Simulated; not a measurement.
Spin states of NaCl, started from a rough parent molecule geometry. Each multiplicity (1, 3) was relaxed separately, from its own PBE0/def2-TZVP geometry; that of the singlet:

```xyz
2

Na    -0.7061    -0.6461    -0.6883
Cl     0.7061     0.6461     0.6883
```

Charge 0. Energies are electronic, without zero-point terms. Runs at multiplicity 5 are not shown (unconverged, doubtful or too high), so this orders the listed states alone. The multiplicity alone is fixed; the spatial state is the one that the search reached.

Results with frozen-core CCSD(T)/def2-TZVP (unrestricted):

```
state    ΔE (kcal/mol)  <S²> of the reference  point group                                                       bonding                                                        Hessian
-------  -------------  ---------------------  -----------  ------------------------------------------------------------  -------------------------------------------------------------
singlet            0.0                   0.00          C∞v                                                    same bonds                                                        minimum
triplet           91.9                   2.01          C∞v  separated Na + Cl (closest contact Na···Cl 5.1 Å), [Cl].[Na]  shallow minimum of a very loose contact (lowest mode 11 cm⁻¹)
```

- singlet: Distances (Å): Na1–Cl2 2.361.
- triplet: Shortest distance (Å): Na1···Cl2 5.10.

Frozen core orbitals: 6, fewer than the noble-gas cores hold.
triplet: Which piece holds the spin is not read from the run.
triplet: Distances between the pieces and their soft modes are only loosely converged.
